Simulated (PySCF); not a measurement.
Input file for PySCF: D3(BJ) and D4 dispersion corrections on CH6Si (SMILES C[SiH3]).

```python
from pyscf import gto
from pyscf.dispersion import dftd3, dftd4

mol = gto.M(
    atom='''
    C    -0.48925057    0.85909422    4.15423255
    Si   -0.12538649   -0.97718365    4.02994808
    H     0.02634910    1.29753349    5.01060011
    H    -1.55936997    1.03445658    4.27894447
    H    -0.16382341    1.38592261    3.25640474
    H     1.32715506   -1.21393064    3.84926965
    H    -0.84298239   -1.57973679    2.88106844
    H    -0.56035250   -1.67408621    5.26549461
    ''',
    basis='def2-svp',
    charge=0, spin=0, verbose=0, max_memory=1800)
d3, d4 = {}, {}
for xc in ['hf', 'pbe', 'blyp', 'revpbe', 'tpss', 'r2scan', 'b3lyp', 'pbe0', 'bhlyp', 'camb3lyp', 'b2plyp']:
    d3[xc] = float(dftd3.DFTD3Dispersion(mol, xc=xc, version='d3bj', atm=False).get_dispersion()['energy'])
    print(f'D3(BJ) {xc:10s} {d3[xc]:14.8f} Eh')
for xc in ['hf', 'pbe', 'blyp', 'revpbe', 'tpss', 'r2scan', 'b3lyp', 'pbe0', 'bhlyp', 'camb3lyp', 'b2plyp']:
    d4[xc] = float(dftd4.DFTD4Dispersion(mol, xc={'camb3lyp': 'cam-b3lyp'}.get(xc, xc), atm=True).get_dispersion()['energy'])
    print(f'D4     {xc:10s} {d4[xc]:14.8f} Eh')
```

The log:

```
D3(BJ) hf            -0.03760374 Eh
D3(BJ) pbe           -0.00419098 Eh
D3(BJ) blyp          -0.00900950 Eh
D3(BJ) revpbe        -0.01084346 Eh
D3(BJ) tpss          -0.00523205 Eh
D3(BJ) r2scan        -0.00109707 Eh
D3(BJ) b3lyp         -0.00735778 Eh
D3(BJ) pbe0          -0.00356102 Eh
D3(BJ) bhlyp         -0.00579872 Eh
D3(BJ) camb3lyp      -0.00314701 Eh
D3(BJ) b2plyp        -0.00339046 Eh
D4     hf            -0.01454420 Eh
D4     pbe           -0.00374147 Eh
D4     blyp          -0.00848812 Eh
D4     revpbe        -0.01273498 Eh
D4     tpss          -0.00506398 Eh
D4     r2scan        -0.00087964 Eh
D4     b3lyp         -0.00603980 Eh
D4     pbe0          -0.00309665 Eh
D4     bhlyp         -0.00433896 Eh
D4     camb3lyp      -0.00308707 Eh
D4     b2plyp        -0.00258194 Eh
```

The run finished.

Cost: around 0.010 core-seconds (rough).
